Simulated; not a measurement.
## hcp Mg

Level of theory: PBE (PAW).

Numerical settings: plane-wave cutoff 500 eV, 5×5×5 k mesh, Fermi–Dirac smearing 0.1 eV, cell of 36 sites, scalar-relativistic PAW data made under PBE.

Cell: relaxed at this level.

For hcp Mg, the vacancy formation energy before relaxation is 0.84 eV.

Note: energies are extrapolated to zero smearing, and mesh and cell size move such values by some hundredths of an eV or more.

Static lattice: no zero-point or thermal effects.
